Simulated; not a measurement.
# H₂O (triplet): inputs that go wrong at distance H1–H2 along a hydrogen transfer = 1.174 Å

1 input is run for H₂O (triplet) as typed; the log has to tell whether the result can be used and what must change.

Method: the settings change from run to run; program: unnamed code, Gaussian basis.

10 further runs of the same task are left out: 1 for a mislabelled method, 6 that didn't finish, 3 set aside as unsound or not needed.

### 1 The geometry

The geometry derives from fragments relaxed apart (PBE0/def2-TZVP) and kept rigid, so it is no stationary point. A hydrogen atom is moved between rigid fragments.

3 atoms, charge 0, spin multiplicity 3.

Atoms are counted from 1 here; the program's logs count them from 0.

Bond lengths: H2–O3 1.062 Å.

### 2 Attempt 1

Input file in.yaml:

```yaml
crystal:
  periodic: [false, false, false]
  atoms:
    - {symbol: H, position_ang: [0.000000, 0.000000, -1.136667]}
    - {symbol: H, position_ang: [0.000000, 0.000000, 0.037333]}
    - {symbol: O, position_ang: [0.000000, 0.000000, 1.099333]}
basis:
  gaussian: {orbitals: def2-SVP, fitting: {mean_field: def2-universal-jkfit}}
magnetization: {spin_polarized: false, initial_magnetization: 2}
correlation: {method: sc_nevpt2, electrons: outside_noble_gas, active_space: {window: {electrons: 4, orbitals: 4}, states: [{multiplicity: 3, weights: [0]}]}}
```

Launch:

```
$ dft run in.yaml --threads 1 --pin off --events-out ev --progress --plain --max-ram 2393MiB
```

The log of the run:

```text
Error: set 0 asks for 1 states and needs as many positive weights; it has [0.0]
```

Run time: 0.03 s. Hardware: 1 thread of Arm Neoverse V1, shared host.

Diagnosis: The run was refused. The list of states asked for (weights, spin or count) can't be met. Fix: mend what the message names.

### 3 How the runs ended

| attempt | level | ended | cause | time |
| --- | --- | --- | --- | --- |
| 1 | NEVPT2(4,4)/def2-SVP | refused | the list of states asked for (weights, spin or count) can't be met | 0.03 s |

1 refused.
